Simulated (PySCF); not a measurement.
Structure elucidation problem

Molecular formula: C6H8. Simulated spectra:

¹H NMR (600 MHz, computed): δ 5.95 (m, 4H), 2.88 (m, 4H).

¹³C{¹H} NMR (computed): δ 131.3 (CH), 30.5 (CH2).

PySCF calculation with GFN2-xTB geometry and PBE0/pcSseg-1 with gauge-including orbitals; equivalent nuclei averaged, one computed conformer, no solvent model, relativity neglected.

Scale: ¹H (31.72 ppm), ¹³C (186.93 ppm) vs TMS (reference shieldings calculated alike).

Task: Which candidate is it?
A. CC=C=C=CC
B. C=C[C@@H]1CC1=C
C. C1=CCC=CC1

Result: C. 

1. The formula gives 3 degrees of unsaturation (1 ring in the answer).
2. 2 carbon signals for 6 carbons: some carbons are equivalent by symmetry or fast rotation.
3. Carbon types of the structure: 4 × CH, 2 × CH2, which accounts for all hydrogens.
4. δC 131.3: alkene CH; an sp2 carbon of a C=C bond.
5. δC 30.5: allylic sp3 CH2; a saturated carbon with 2 carbon neighbours and no heteroatom attached.
6. δH 5.95: hydrogen on an alkene CH; olefinic region.
7. δH 2.88: hydrogen on an allylic sp3 CH2; allylic position.

The others: CC=C=C=CC would give 3 carbon signals, not 2; C=C[C@@H]1CC1=C would give 6 carbon signals, not 2.

Shifts are as computed. Against solution values, carbons near 30 ppm lie about +3 ppm off and those near 130 ppm about +5 ppm. Of 1211 compounds with measured shifts, 218 miss one by over three times the rms of a fit or turn the order of signals round; such compounds aren't used in these exercises. Multiplicities follow the n + 1 count of equivalent neighbours, as no J values were calculated; m marks all less simple cases, F and P coupling included.

Run times: 3 timed runs behind this (PBE0/pcSseg-1 NMR shielding; inputs of 14 atoms) took 19 to 21 s of wall time each, on one thread of Arm Neoverse V1 (where recorded). Some hosts were shared with other jobs.
